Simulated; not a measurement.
Smallest direct gap on the k points sampled of zinc-blende AgI (metastable phase) at several levels of theory

No measured gap is used here.

```json
[
 {"level (code)": "LDA", "value (eV)": "___", "cell (Å³/atom)": "34.31"},
 {"level (code)": "LDA+SOC", "value (eV)": "___", "cell (Å³/atom)": "34.31"},
 {"level (code)": "PBE", "value (eV)": "1.34", "cell (Å³/atom)": "34.31"},
 {"level (code)": "PBE+SOC", "value (eV)": "1.11", "cell (Å³/atom)": "34.31"},
 {"level (code)": "PBEsol", "value (eV)": "1.20", "cell (Å³/atom)": "34.31"},
 {"level (code)": "revPBE", "value (eV)": "1.50", "cell (Å³/atom)": "38.39"},
 {"level (code)": "RPBE", "value (eV)": "___", "cell (Å³/atom)": "34.31"},
 {"level (code)": "B3LYP (VWN-RPA form)", "value (eV)": "2.74", "cell (Å³/atom)": "34.31"},
 {"level (code)": "HSE06", "value (eV)": "2.49", "cell (Å³/atom)": "34.31"},
 {"level (code)": "HSE06+SOC", "value (eV)": "___", "cell (Å³/atom)": "34.31"},
 {"level (code)": "PBE0", "value (eV)": "3.14", "cell (Å³/atom)": "34.31"},
 {"level (code)": "Hartree–Fock", "value (eV)": "8.87", "cell (Å³/atom)": "34.31"}
]
```

**Question.** Fill in the missing entries.

**Answer.** 
- LDA, value (eV): 1.06
- LDA+SOC, value (eV): 0.82
- RPBE, value (eV): 1.54
- HSE06+SOC, value (eV): 2.22

Computed values are for a static lattice. Spin–orbit coupling is included only where a level's name says +SOC; with heavier elements it mostly lowers gaps and can invert bands.  revPBE: the cell is over a tenth larger than the published one, in the same zinc-blende structure, as revPBE tends to overestimate the volumes of soft solids. Values are at the measured cell; revPBE at the level's own relaxed cell. Cutoffs and k meshes differ between the levels. The program's density-functional and Hartree–Fock values are scalar-relativistic unless marked +SOC, with PAW data made under PBE.
